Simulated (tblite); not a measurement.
Compound: C6H9 (doublet state).
Atom-mapped SMILES: `[CH3:1][C:2]12[CH2:3][C:4]([CH2:5]1)[CH2:6]2` (hydrogens: H7, H8, H9 on C1; H10, H11 on C3; H12, H13 on C5; H14, H15 on C6)

Computed geometry: GFN2-xTB, gas phase. This method treats the open shell by occupation alone, without spin polarisation.

Problem. List the bond lengths, angles and torsions at this level.

Solution. 
```tsv
bond	length (pm)
C1–C2	151.1
C2–C3, C2–C5, C2–C6	153.9
C3–C4, C4–C5, C4–C6	153.4
C1–H7, C1–H8, C1–H9	108.8
C3–H10 and 5 like bonds	108.6
```

Bonds in one row agree within 1 pm and their mean is given. A selection of angles:
```tsv
angle	degrees
C2–C1–H7	110.0
H7–C1–H8	108.9
C1–C2–C3	125.4
C3–C2–C5	89.8
C2–C3–C4	70.6
C2–C3–H10	117.0
C4–C3–H10	117.3
H10–C3–H11	112.0
C3–C4–C5	90.1
```

Torsions: C1–C2–C3–C4 180° (antiperiplanar); C2–C3–C4–C5 45° (synclinal); C3–C4–C5–C2 -45° (synclinal); C3–C4–C6–C2 45° (synclinal); C1–C2–C5–C4 180° (antiperiplanar); C1–C2–C6–C4 180° (antiperiplanar).

C4 (carbon bonded to 3 C) is pyramidal (angles 90.1°, 90.1° and 90.1°, sum 270.3°, 0.88 Å off the plane of its three neighbours). The 4-membered ring C2–C3–C4–C6 has internal angles of 70.6° to 90.1° (sum 321°, against 360° for a flat polygon); it is puckered, 0.31 Å rms from its mean plane, widest ring torsion 45°. The 4-membered ring C2–C3–C4–C5 has internal angles of 70.6° to 90.1°; it is puckered, 0.31 Å rms from its mean plane, widest ring torsion 45°. Of the pairs four or more bonds apart, H10···H12 is among the closest relative to their van der Waals radii: 2.32 Å, 97 % of the sum of Bondi's values. The C–C distances run from 1.511 Å (C1–C2, drawn single) to 1.539 Å (C2–C6, drawn single), a spread of 0.028 Å. The 4-membered ring C2–C5–C4–C6 has internal angles of 70.6° to 90.1° (sum 321°, against 360° for a flat polygon); it is puckered, 0.31 Å rms from its mean plane, widest ring torsion 45°.

Point group: C3v (tolerance 0.08 Å). Its GFN2-xTB frequencies are all real (lowest 164 cm⁻¹).

Hardware: an Arm Neoverse V2 with one thread, shared host with 96 logical CPUs at a one-minute load of 39. Cost: under 0.1 s. These figures are those of the optimisation.
